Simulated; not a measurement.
One change: `CC1C=CCC1` becomes `N#CC1C=CCC1`.

PBE0-D4/def2-TZVP geometries, multiplicity 1.

```csv
property,`CC1C=CCC1`
LUMO energy (PBE/def2-TZVPP) / eV,-0.48
HOMO–LUMO gap (ωB97M-V/def2-TZVPP) / eV,11.53
zero-point energy (PBE0-D4/def2-TZVP) / kJ/mol,381.1
HOMO energy (ωB97M-V/def2-TZVPP) / eV,-9.09
HOMO energy (PBE/def2-TZVPP) / eV,-5.75
HOMO energy (PBE0/def2-TZVPP) / eV,-6.86
```

Problem. What does the change do to each property? (An estimate is asked.)

Solution. The program gave:
```json
{"property": "LUMO energy (PBE/def2-TZVPP) / eV", "`N#CC1C=CCC1`": "-1.26", "shift": "-0.78"}
{"property": "HOMO–LUMO gap (ωB97M-V/def2-TZVPP) / eV", "`N#CC1C=CCC1`": "11.87", "shift": "0.34"}
{"property": "zero-point energy (PBE0-D4/def2-TZVP) / kJ/mol", "`N#CC1C=CCC1`": "305.0", "shift": "-76.1"}
{"property": "HOMO energy (ωB97M-V/def2-TZVPP) / eV", "`N#CC1C=CCC1`": "-9.97", "shift": "-0.88"}
{"property": "HOMO energy (PBE/def2-TZVPP) / eV", "`N#CC1C=CCC1`": "-6.58", "shift": "-0.83"}
{"property": "HOMO energy (PBE0/def2-TZVPP) / eV", "`N#CC1C=CCC1`": "-7.73", "shift": "-0.87"}
```

With PBE0 the HOMO falls by 0.87 eV and the LUMO falls by 0.78 eV, so the gap widens by about 0.09 eV. PBE moves the HOMO by -0.83 eV and ωB97M-V by -0.88 eV. The zero-point energy changes by -76.1 kJ/mol with -6 modes.

Positive LUMOs are unbound, so they and the gaps depend on the basis.

Wall-clock times of runs on species here (14 to 16 atoms): PBE0-D4/def2-TZVPP single point (2 runs), 3.2 to 4.1 s each; B97M-V/def2-TZVPP single point (2 runs), 5.5 to 6 s each; PBE0-D4/def2-TZVP relaxation (2 runs), 10 to 41 s each; PBE0-D4/def2-TZVP vibrational analysis (2 runs), 1.7 to 1.8 min each. They ran on one NVIDIA H100 GPU, with 2 threads of AMD EPYC 7R13. The hosts and some GPUs were shared, and the program was a development build.
